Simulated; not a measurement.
Polycrystal shear modulus (GPa) of 31 elemental metals, computed with PBEsol (PAW) and with r²SCAN (PAW). The set holds measured phases with no doubt noted on the run or the magnetic state but for the caveats below. 5 more of the class have both values but aren't in it, for one of these reasons: built or high-temperature cells, doubts on the run or the magnetic state, unlike cells, values of zero, layered or molecular crystals. Solids without a value at one level (not run, failed, or a magnetic order lost), or held back for tests, aren't counted.

Every twentieth of the way through the set, in order of the shift (worked out from unrounded values):

| solid | PBEsol | r²SCAN | shift (%) |
|---|---|---|---|
| hcp Tl | 5.99 | 4.10 | -31 |
| fcc Pd | 51.2 | 39.5 | -23 |
| fcc Sr | 6.57 | 5.19 | -21 |
| fcc Pt | 65.7 | 52.0 | -21 |
| hcp Sc | 34.1 | 27.6 | -19.2 |
| fcc Pb | 12.4 | 10.3 | -16.9 |
| hcp Y | 27.1 | 24.7 | -8.6 |
| fcc Rh | 175 | 164 | -6.2 |
| fcc Cu | 61.9 | 59.2 | -4.4 |
| bcc Ba | 6.40 | 6.15 | -3.9 |
| bcc Cs | 0.69 | 0.67 | -3.7 |
| hcp Ru | 217 | 210 | -3.3 |
| bcc K | 1.26 | 1.23 | -2.8 |
| hcp Os | 284 | 281 | -0.7 |
| bcc Li | 5.03 | 5.01 | -0.4 |
| hcp Cd | 24.6 | 24.7 | 0.0 |
| bcc Na | 3.02 | 3.06 | +1.4 |
| hcp Ti | 47.2 | 51.9 | +10.0 |
| fcc Ca | 8.51 | 9.46 | +11.1 |
| hcp Mg | 21.2 | 23.9 | +12.7 |
| fcc Al | 27.0 | 35.5 | +31 |

The shift from PBEsol to r²SCAN has a median of -3.7 %, and eight in ten lie between -21 % and +11.1 %; r²SCAN is the larger in 9 of 31. Each level is at its own cell, so the shift holds the change of volume too.

The program's runs of these crystals have no spin polarisation. A magnetic state wasn't tried for fcc Pd, hcp Sc, fcc Pt, hcp Ti, hcp Y, fcc Rh with meta-GGA or hybrid levels, which favour moments.

Spin–orbit coupling is left out, also for the solids with elements from indium on (fcc Pt, hcp Os, bcc Ba, double-hcp La, hcp Tl, fcc Ir, hcp Re, bcc Cs, fcc Pb, fcc Au); its size isn't shown.

Each level is taken at its own relaxed cell. The program's density-functional and Hartree–Fock values are scalar-relativistic unless marked +SOC, with PAW data made under PBE.
